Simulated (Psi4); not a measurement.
# AlClH2N (SMILES [NH2][Al][Cl]): UB3LYP/pcseg-4 (density fitting, sweep point 5)

Aim: the vertical electron affinity of AlClH2N at UB3LYP/pcseg-4 (density fitting, sweep point 5), from 2 runs. 

The results are computed with Psi4 1.11.

## 1. Starting point

The species is AlClH2N (5 atoms), typed as a doublet with charge 0. SMILES: `[NH2][Al][Cl]`. The coordinates come from a PBE0-D4/def2-TZVP relaxation.

Bond lengths: N1–Al2 1.765 Å, Al2–Cl3 2.116 Å, N1–H4 1.007 Å, N1–H5 1.009 Å. Angles: N1–Al2–Cl3 116.7°, Al2–N1–H4 124.9°, Al2–N1–H5 124.1°, H4–N1–H5 111.0°.

## 2. A single-point energy at UB3LYP/pcseg-4 (density fitting, sweep point 5)

Input file calc.dat:

```
memory 1.6 GB

molecule {
  0 2
  N     -1.03821553     0.87248655    -0.43841646
  Al     0.76080374    -0.55104414     1.98251168
  Cl     3.60370772    -3.11748119     0.83299128
  H     -2.44454971     2.12272936    -0.15779213
  H     -0.78725990     0.53422558    -2.29771799
  units bohr
  symmetry c1
}

set {
  basis                pcseg-4
  reference            uks
  puream               true
  scf_type             df
  dft_radial_points    99
  dft_spherical_points 590
  maxiter              150
}

E = energy("b3lyp")
```

Started as:

```
$ psi4 calc.dat calc.out -n 1
```

calc.out (excerpt; [...] marks lines left out):

```text
[...]
  Running in c1 symmetry.
[...]
  Nuclear repulsion =  119.524169408045751
[...]
  Multiplicity = 2
[...]
  Nalpha       = 20
  Nbeta        = 19
[...]
    Number of basis functions: 433
[...]
   @DF-UKS iter   1:  -758.31765873934182   -1.18641e-01   2.43130e-03 DIIS/ADIIS
[...]
   @DF-UKS iter   9:  -758.76891807954178   -9.09784e-07   8.00566e-07 DIIS
[...]
   @S^2 Observed:                7.515305657E-01
[...]
    Orbital Energies [Eh]
    ---------------------
    Alpha Occupied:
       1A   -101.490245     2A    -56.033673     3A    -14.300300
       4A     -9.436380     5A     -7.194340     6A     -7.190725
       7A     -7.190469     8A     -4.152756     9A     -2.706558
      10A     -2.705518    11A     -2.701699    12A     -0.841747
      13A     -0.805089    14A     -0.493300    15A     -0.452962
      16A     -0.383743    17A     -0.331566    18A     -0.328151
      19A     -0.278889    20A     -0.218225
    Alpha Virtual:
      21A     -0.043104    22A     -0.011309    23A      0.001498
      24A      0.020261    25A      0.031358    26A      0.040368
[...]
  @DF-UKS Final Energy:  -758.76891807954178
   => Energetics <=
    Nuclear Repulsion Energy =            119.5241694080457506
    One-Electron Energy =               -1286.9894078710408394
    Two-Electron Energy =                 452.7690013744363569
    DFT Exchange-Correlation Energy =     -44.0726809909830237
    Empirical Dispersion Energy =           0.0000000000000000
    VV10 Nonlocal Energy =                  0.0000000000000000
    Total Energy =                       -758.7689180795417769
[...]
 Multipole Moments:
 ------------------------------------------------------------------------------------
     Multipole            Electronic (a.u.)      Nuclear  (a.u.)        Total (a.u.)
 ------------------------------------------------------------------------------------
 L = 1.  Multiply by 2.5417464519 to convert [e a0] to [Debye]
 Dipole X            :          3.0775270           -3.7462745           -0.6687475
 Dipole Y            :         -2.5318365            3.1189524            0.5871159
 Dipole Z            :          2.6209452           -2.6086102            0.0123351
 Magnitude           :                                                    0.8899890
[...]
```

Wall time 72 s (1 thread of Intel Xeon 6975P-C (Granite Rapids), shared host); peak memory 1.5 GiB.

## 3. The singlet anion

Input file job.in:

```
memory 1.6 GB

molecule mol {
  -1 1
  N     -1.03821553     0.87248655    -0.43841646
  Al     0.76080374    -0.55104414     1.98251168
  Cl     3.60370772    -3.11748119     0.83299128
  H     -2.44454971     2.12272936    -0.15779213
  H     -0.78725990     0.53422558    -2.29771799
  units au
  symmetry c1
}

set {
  reference            rks
  puream               true
  scf_type             df
  dft_radial_points    99
  dft_spherical_points 590
}

e_tot, wfn = energy("b3lyp/pcseg-4", return_wfn=True)
```

Started as:

```
$ psi4 -n 1 job.in job.out
```

job.out (excerpt; [...] marks lines left out):

```text
[...]
  Running in c1 symmetry.
[...]
  Nuclear repulsion =  119.524169408045751
[...]
  Multiplicity = 1
[...]
  Nalpha       = 20
  Nbeta        = 20
[...]
    Number of basis functions: 433
[...]
   @DF-RKS iter   1:  -758.24573275932232   -4.67152e-02   2.60379e-03 ADIIS/DIIS
[...]
   @DF-RKS iter   9:  -758.81520584165537   -4.32810e-07   8.30696e-07 DIIS
[...]
    Orbital Energies [Eh]
    ---------------------
    Doubly Occupied:
       1A   -101.303974     2A    -55.794672     3A    -14.111844
       4A     -9.251600     5A     -7.007937     6A     -7.006432
       7A     -7.005936     8A     -3.914791     9A     -2.468403
      10A     -2.466978    11A     -2.464269    12A     -0.658500
      13A     -0.622494    14A     -0.312985    15A     -0.256983
      16A     -0.196105    17A     -0.154107    18A     -0.149874
      19A     -0.095673    20A      0.018635
[...]
  @DF-RKS Final Energy:  -758.81520584165537
   => Energetics <=
    Nuclear Repulsion Energy =            119.5241694080457506
    One-Electron Energy =               -1294.7110960381262430
    Two-Electron Energy =                 460.5961940605038194
    DFT Exchange-Correlation Energy =     -44.2244732720785763
    Empirical Dispersion Energy =           0.0000000000000000
    VV10 Nonlocal Energy =                  0.0000000000000000
    Total Energy =                       -758.8152058416552563
[...]
 Multipole Moments:
 ------------------------------------------------------------------------------------
     Multipole            Electronic (a.u.)      Nuclear  (a.u.)        Total (a.u.)
 ------------------------------------------------------------------------------------
 L = 1.  Multiply by 2.5417464519 to convert [e a0] to [Debye]
 Dipole X            :          4.1066393           -3.7462745            0.3603648
 Dipole Y            :         -3.5307972            3.1189524           -0.4118448
 Dipole Z            :          1.1055632           -2.6086102           -1.5030469
 Magnitude           :                                                    1.5995715
[...]
```

It took 45 s on 1 thread of Intel Xeon 6975P-C (Granite Rapids), shared host; peak memory 1.5 GiB.

## 4. Outcome

At UB3LYP/pcseg-4 (density fitting, sweep point 5):

```
                                           quantity          value
                      doublet AlClH2N: total energy  -758.76892 Eh
                     doublet AlClH2N: dipole moment         2.26 D
doublet AlClH2N: HOMO energy (highest over α and β)       -5.94 eV
 doublet AlClH2N: LUMO energy (lowest over α and β)       -3.06 eV
                              doublet AlClH2N: ⟨S²⟩          0.752
                        singlet anion: total energy  -758.81521 Eh
                         singlet anion: HOMO energy        0.51 eV
                         singlet anion: LUMO energy        3.00 eV
                       singlet anion: HOMO–LUMO gap        2.50 eV
  vertical electron affinity (to the singlet anion)       1.260 eV
```

In words: At fixed nuclei the extra electron is bound by 1.26 eV (29 kcal/mol). The HOMO of this anion lies above zero, so its frontier levels hang on the basis. 
